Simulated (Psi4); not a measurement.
**CHF2S (SMILES F[C](F)S): UHF/cc-pVDZ (ints tolerance 1e-12, sweep point 6)**

What is the vertical ionisation energy of CHF2S at UHF/cc-pVDZ (ints tolerance 1e-12, sweep point 6)? 

The calculation is run with Psi4 1.11.

4 further runs of the same task are left out: 4 set aside as unsound or not needed.

## (1) Starting point

CHF2S: 5 atoms, total charge 0, spin state doublet. As SMILES, `F[C](F)S`. The coordinates come from a GFN2-xTB relaxation. This is one conformer, not always the lowest.

Bond lengths: F1–C2 1.342 Å, C2–F3 1.332 Å, C2–S4 1.748 Å, S4–H5 1.336 Å. Angles: F1–C2–F3 109.5°, F1–C2–S4 117.1°, F3–C2–S4 115.6°, C2–S4–H5 93.0°.

## (2) The energy at UHF/cc-pVDZ (ints tolerance 1e-12, sweep point 6)

Input file calc.dat:

```
memory 1600 mb

molecule system {
  0 2
  F      1.059930     0.084330     0.946710
  C      0.237900    -0.492110     0.056920
  F     -0.201370    -1.651490     0.543360
  S     -0.976730     0.526160    -0.679570
  H     -0.119740     1.533120    -0.867410
  symmetry c1
}

set globals {
  basis          cc-pVDZ
  reference      uhf
  puream         true
  scf_type       direct
  ints_tolerance 1e-12
  maxiter        150
}

e_tot, wfn = energy("hf", return_wfn=True)
```

Run with:

```bash
$ psi4 -n 1 calc.dat calc.out
```

calc.out:

```text
[...]
  Running in c1 symmetry.
[...]
  Nuclear repulsion =  160.364331056783385
[...]
  Multiplicity = 2
[...]
  Nalpha       = 21
  Nbeta        = 20
[...]
    Number of basis functions: 65
[...]
   @DF-UHF iter   1:  -634.71927102516622   -4.42833e-01   6.11557e-03 ADIIS/DIIS
[...]
   @UHF iter  15:  -634.80625293934895   -7.53130e-09   4.32250e-07 DIIS
[...]
   @S^2 Observed:                7.611659410E-01
[...]
    Orbital Energies [Eh]
    ---------------------
    Alpha Occupied:
       1A    -91.998360     2A    -26.346385     3A    -26.341380
       4A    -11.446682     5A     -9.003326     6A     -6.686138
       7A     -6.683791     8A     -6.681348     9A     -1.701303
      10A     -1.636928    11A     -1.084520    12A     -0.914426
      13A     -0.792143    14A     -0.784626    15A     -0.758974
      16A     -0.699066    17A     -0.655442    18A     -0.613368
      19A     -0.552861    20A     -0.465229    21A     -0.367994
    Alpha Virtual:
      22A      0.139248    23A      0.205406    24A      0.302320
      25A      0.352572    26A      0.504483    27A      0.597201
[...]
  @UHF Final Energy:  -634.80625293934895
   => Energetics <=
    Nuclear Repulsion Energy =            160.3643310567833851
    One-Electron Energy =               -1198.6226188079729127
    Two-Electron Energy =                 403.4520348118405195
    Total Energy =                       -634.8062529393489513
  UHF NO Occupations:
  HONO-2 :   19  A 1.9987091
  HONO-1 :   20  A 1.9968412
[...]
 Multipole Moments:
 ------------------------------------------------------------------------------------
     Multipole            Electronic (a.u.)      Nuclear  (a.u.)        Total (a.u.)
 ------------------------------------------------------------------------------------
 L = 1.  Multiply by 2.5417464519 to convert [e a0] to [Debye]
 Dipole X            :          1.0749503           -1.0834471           -0.0084968
 Dipole Y            :         -2.1710557            2.7369921            0.5659364
 Dipole Z            :          1.7036857           -2.1656932           -0.4620075
 Magnitude           :                                                    0.7306211
[...]
```

Wall time 6.9 s (1 thread of Intel Xeon 6975P-C (Granite Rapids), shared host); peak memory 0.26 GiB.

## (3) The singlet cation, same level

Input file calc.inp:

```
memory 1600 mb

molecule m {
  1 1
  F      1.059930     0.084330     0.946710
  C      0.237900    -0.492110     0.056920
  F     -0.201370    -1.651490     0.543360
  S     -0.976730     0.526160    -0.679570
  H     -0.119740     1.533120    -0.867410
  symmetry c1
}

set {
  basis          cc-pVDZ
  puream         true
  scf_type       direct
  ints_tolerance 1e-12
  maxiter        60
}

energy_value, wavefunction = energy("scf", return_wfn=True)
print_variables()
```

Run with:

```bash
$ psi4 -n 1 calc.inp calc.out
```

calc.out:

```text
[...]
  Running in c1 symmetry.
[...]
  Nuclear repulsion =  160.364331056783385
[...]
  Multiplicity = 1
[...]
  Nalpha       = 20
  Nbeta        = 20
[...]
    Number of basis functions: 65
[...]
   @DF-RHF iter   1:  -634.29948423095402   -2.30464e-02   8.81567e-03 ADIIS/DIIS
[...]
   @RHF iter  15:  -634.47566269803701   -1.21296e-08   4.20092e-07 DIIS
[...]
    Orbital Energies [Eh]
    ---------------------
    Doubly Occupied:
       1A    -92.307973     2A    -26.650984     3A    -26.649288
       4A    -11.826293     5A     -9.308823     6A     -6.989984
       7A     -6.987941     8A     -6.986121     9A     -1.990033
      10A     -1.924006    11A     -1.366545    12A     -1.184449
      13A     -1.076394    14A     -1.042236    15A     -1.029896
      16A     -0.954279    17A     -0.940713    18A     -0.891852
      19A     -0.808277    20A     -0.695872
[...]
  @RHF Final Energy:  -634.47566269803701
   => Energetics <=
    Nuclear Repulsion Energy =            160.3643310567833851
    One-Electron Energy =               -1186.4560082114201123
    Two-Electron Energy =                 391.6160144565997143
    Total Energy =                       -634.4756626980370129
[...]
 Multipole Moments:
 ------------------------------------------------------------------------------------
     Multipole            Electronic (a.u.)      Nuclear  (a.u.)        Total (a.u.)
 ------------------------------------------------------------------------------------
 L = 1.  Multiply by 2.5417464519 to convert [e a0] to [Debye]
 Dipole X            :          1.0025781           -1.0834471           -0.0808689
 Dipole Y            :         -1.8320688            2.7369921            0.9049234
 Dipole Z            :          1.1973309           -2.1656932           -0.9683623
 Magnitude           :                                                    1.3278372
[...]
```

Wall time 7.2 s (1 thread of Intel Xeon 6975P-C (Granite Rapids), shared host); peak memory 0.26 GiB.

## (4) Outcome

At UHF/cc-pVDZ (ints tolerance 1e-12, sweep point 6):

```
                                          quantity          value
                       doublet CHF2S: total energy  -634.80625 Eh
                      doublet CHF2S: dipole moment         1.86 D
 doublet CHF2S: HOMO energy (highest over α and β)      -10.01 eV
  doublet CHF2S: LUMO energy (lowest over α and β)        3.34 eV
                               doublet CHF2S: ⟨S²⟩          0.761
                      singlet cation: total energy  -634.47566 Eh
                       singlet cation: HOMO energy      -18.94 eV
                       singlet cation: LUMO energy       -7.36 eV
                     singlet cation: HOMO–LUMO gap       11.57 eV
vertical ionisation energy (to the singlet cation)       8.996 eV
```

**Reading.** Removing an electron at fixed nuclei costs 9.00 eV (207 kcal/mol). Only the singlet of the ionised species was computed; a triplet could lie lower.
